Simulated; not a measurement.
Harmonic frequencies (cm⁻¹) at PBE0-D4/def2-TZVP from the program: 72, 195, 231, 258, 327, 430, 567, 612, 789, 818, 840, 1005, 1086, 1095, 1184, 1237, 1303, 1321, 1394, 1407, 1466, 1490, 1501, 1798, 3048, 3060, 3117, 3137, 3145, 3239.

Each molecule was computed in one conformer, which needn't be the lowest.

(1) Which molecule is it?
A. `CC/C(F)=C\F`
B. `FC1(F)CCC1`
C. `C/C(F)=C(/C)F`
D. `F[C@@H]1CC[C@H]1F`

Answers

(1) A.

Wall times of runs on species here: PBE0-D4/def2-TZVP vibrational analysis (4 runs), 68 s to 3.1 min each. They ran on 4 threads of AMD EPYC 9R45 or Arm Neoverse V1 (where recorded). Some shared hosts; development build.
